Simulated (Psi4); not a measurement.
# C2F4 (tetrafluoroethylene): B3LYP/6-31G(d) (spherical functions)

Aim: the vertical ionisation energy of C2F4 (tetrafluoroethylene) at B3LYP/6-31G* (spherical functions), from 2 runs. 

The calculation is run with Psi4 1.11.

**1. The molecule**

C2F4: 6 atoms, total charge 0, spin state singlet. As SMILES, `FC(F)=C(F)F`. The coordinates come from a PBE0-D4/def2-TZVP relaxation.

Bond lengths: F1–C2 1.310 Å, C2–F3 1.310 Å, C2–C4 1.320 Å, C4–F5 1.310 Å, C4–F6 1.310 Å. Angles: F1–C2–F3 113.3°, F1–C2–C4 123.4°, F3–C2–C4 123.4°, C2–C4–F5 123.4°, C2–C4–F6 123.4°, F5–C4–F6 113.3°.

**2. A single-point energy at B3LYP/6-31G(d) (spherical functions)**

The input, job.json:

```json
{
  "schema_name": "qcschema_input",
  "schema_version": 1,
  "molecule": {
    "schema_name": "qcschema_molecule",
    "schema_version": 2,
    "symbols": ["F", "C", "F", "C", "F", "F"],
    "geometry": [2.20946778, -2.14389429, -1.3379261, 0.38266954, -1.20980266, 0.04856596, -0.63778257, -2.87351755, 1.57281905, -0.3560244, 1.16936253, -0.07766774, 0.66423873, 2.83326638, -1.60173186, -2.18301162, 2.10345415, 1.30882431],
    "molecular_charge": 0,
    "molecular_multiplicity": 1,
    "fix_symmetry": "c1",
    "fix_com": true,
    "fix_orientation": true
  },
  "driver": "energy",
  "model": {
    "method": "b3lyp",
    "basis": "6-31G*"
  },
  "keywords": {
    "puream": true,
    "e_convergence": 1e-09,
    "d_convergence": 1e-08,
    "scf_type": "pk",
    "dft_radial_points": 99,
    "dft_spherical_points": 590
  }
}
```

The run is started by

```sh
$ psi4 --qcschema job.json -n 1 --memory 1600MB
```

stdout:

```text
[...]
  Running in c1 symmetry.
[...]
  Nuclear repulsion =  245.555220822946922
[...]
  Multiplicity = 1
[...]
  Nalpha       = 24
  Nbeta        = 24
[...]
    Number of basis functions: 84
[...]
   @RKS iter   1:  -475.44412783683543   -6.22372e-02   4.70307e-03 DIIS/ADIIS
[...]
   @RKS iter  10:  -475.49389250411087   -3.41061e-13   5.88536e-09 DIIS
[...]
    Orbital Energies [Eh]
    ---------------------
    Doubly Occupied:
       1A    -24.745710     2A    -24.745642     3A    -24.745634
       4A    -24.745608     5A    -10.362249     6A    -10.361426
       7A     -1.309215     8A     -1.294644     9A     -1.250497
      10A     -1.239429    11A     -0.803290    12A     -0.658995
      13A     -0.616372    14A     -0.608480    15A     -0.564809
      16A     -0.555277    17A     -0.510406    18A     -0.482250
      19A     -0.457300    20A     -0.452259    21A     -0.447825
      22A     -0.442750    23A     -0.428292    24A     -0.249326
[...]
  @RKS Final Energy:  -475.49389250411087
   => Energetics <=
    Nuclear Repulsion Energy =            245.5552208229469215
    One-Electron Energy =               -1147.3553491606821808
    Two-Electron Energy =                 468.9509167857924581
    DFT Exchange-Correlation Energy =     -42.6446809521680521
    Empirical Dispersion Energy =           0.0000000000000000
    VV10 Nonlocal Energy =                  0.0000000000000000
    Total Energy =                       -475.4938925041108746
[...]
 Multipole Moments:
 ------------------------------------------------------------------------------------
     Multipole            Electronic (a.u.)      Nuclear  (a.u.)        Total (a.u.)
 ------------------------------------------------------------------------------------
 L = 1.  Multiply by 2.5417464519 to convert [e a0] to [Debye]
 Dipole X            :         -0.6359155            0.6360817            0.0001663
 Dipole Y            :          0.9687836           -0.9688626           -0.0000789
 Dipole Z            :          0.6966203           -0.6967421           -0.0001217
 Magnitude           :                                                    0.0002207
[...]
```

The result, in JSON:

```text
{
 "driver": "energy",
 "model": {
  "method": "b3lyp",
  "basis": "6-31G*"
 },
 "success": true,
 "return_result": -475.4938925041109,
 "properties": {
  "calcinfo_nbasis": 84,
  "calcinfo_nmo": 84,
  "calcinfo_nalpha": 24,
  "calcinfo_nbeta": 24,
  "calcinfo_natom": 6,
  "nuclear_repulsion_energy": 245.55522082294692,
  "return_energy": -475.4938925041109,
  "scf_one_electron_energy": -1147.3553491606822,
  "scf_two_electron_energy": 468.95091678579246,
  "scf_xc_energy": -42.64468095216805,
  "scf_dipole_moment": [0.00016625702628481065, -7.892606470383257e-05, -0.00012174049775381945],
  "scf_total_energy": -475.4938925041109,
  "scf_iterations": 10
 }
}
```

It took 8.1 s on 1 thread of Intel Xeon 6975P-C (Granite Rapids), shared host; peak memory 0.98 GiB.

**3. The doublet cation: energy and gradient at UB3LYP/6-31G(d) (spherical functions)**

The input, calc.dat:

```
memory 1600 mb

molecule {
  1 2
  F
  C 1 r2
  F 2 r3 1 a3
  C 2 r4 1 a4 3 d4
  F 4 r5 2 a5 1 d5
  F 4 r6 5 a6 2 d6

  r2 = 1.310403
  r3 = 1.310461
  a3 = 113.27803
  r4 = 1.31998
  a4 = 123.36136
  d4 = -179.99481
  r5 = 1.310425
  a5 = 123.36791
  d5 = -0.00722
  r6 = 1.310477
  a6 = 113.2713
  d6 = 179.99658
  units angstrom
  symmetry c1
  no_reorient
  no_com
}

set basis 6-31G*
set reference uks
set puream true
set e_convergence 1e-09
set d_convergence 1e-08
set scf_type pk
set dft_radial_points 99
set dft_spherical_points 590
set maxiter 100

e_tot, wfn = gradient('b3lyp', return_wfn=True)
oeprop(wfn, 'QUADRUPOLE', 'WIBERG_LOWDIN_INDICES', 'DIPOLE')
print_variables()
```

The run is started by

```sh
$ psi4 -i calc.dat -o calc.out -n 1
```

calc.out, cut to the lines that bear on the results:

```text
[...]
  Running in c1 symmetry.
[...]
  Nuclear repulsion =  245.555227630409689
[...]
  Multiplicity = 2
[...]
  Nalpha       = 24
  Nbeta        = 23
[...]
    Number of basis functions: 84
[...]
   @UKS iter   1:  -475.08758045241279    2.94311e-01   4.29900e-03 ADIIS/DIIS
[...]
   @UKS iter  12:  -475.13114786060333   -3.12639e-12   2.40838e-09 DIIS
[...]
   @S^2 Observed:                7.511836536E-01
[...]
  @UKS Final Energy:  -475.13114786060333
   => Energetics <=
    Nuclear Repulsion Energy =            245.5552276304096893
    One-Electron Energy =               -1132.9802098428981481
    Two-Electron Energy =                 454.5374234914981457
    DFT Exchange-Correlation Energy =     -42.2435891396130287
    Empirical Dispersion Energy =           0.0000000000000000
    VV10 Nonlocal Energy =                  0.0000000000000000
    Total Energy =                       -475.1311478606033347
[...]
  -Total Gradient:
     Atom            X                  Y                   Z
    ------   -----------------  -----------------  -----------------
       1       -0.000002642250    -0.010601966771    -0.037588258190
       2        0.000000290511     0.127978187911     0.084226713627
       3       -0.000001381788    -0.038761552680     0.005132139137
       4        0.000003101884    -0.127975420538    -0.084311831212
       5        0.000002057250     0.038745294652    -0.005100186589
       6       -0.000001422113     0.010615492437     0.037641368999
[...]
 Multipole Moments:
 ------------------------------------------------------------------------------------
     Multipole            Electronic (a.u.)      Nuclear  (a.u.)        Total (a.u.)
 ------------------------------------------------------------------------------------
 L = 1.  Multiply by 2.5417464519 to convert [e a0] to [Debye]
 Dipole X            :          0.0000049            0.0000084            0.0000133
 Dipole Y            :          0.0000053           -0.0000045            0.0000008
 Dipole Z            :         -0.0001797           -0.0000547           -0.0002344
 Magnitude           :                                                    0.0002348
 L = 2.  Multiply by 1.3450342976 to convert [e a0^2] to [Debye ang]
 Quadrupole XX       :        -19.1691557            0.0000007          -19.1691550
 Quadrupole XY       :          0.0080096           -0.0081240           -0.0001144
[...]
```

Wall time 16 s (1 thread of Intel Xeon 6975P-C (Granite Rapids), shared host); peak memory 0.98 GiB.

**4. Summary of results**

At B3LYP/6-31G* (spherical functions):

| quantity | value |
| --- | --- |
| singlet C2F4: total energy | -475.49389 Eh |
| singlet C2F4: dipole moment | 0.00 D |
| singlet C2F4: HOMO energy | -6.78 eV |
| singlet C2F4: LUMO energy | 1.03 eV |
| singlet C2F4: HOMO–LUMO gap | 7.81 eV |
| doublet cation: total energy | -475.13115 Eh |
| doublet cation: HOMO energy (highest over α and β) | -15.87 eV |
| doublet cation: LUMO energy (lowest over α and β) | -12.94 eV |
| doublet cation: ⟨S²⟩ | 0.751 |
| doublet cation: largest force on an atom | 7.881 eV/Å |
| vertical ionisation energy (to the doublet cation) | 9.871 eV |

The vertical ionisation energy comes to 9.87 eV (228 kcal/mol). −ε(HOMO) before ionisation, 6.78 eV, is 3.09 eV below this ionisation energy.
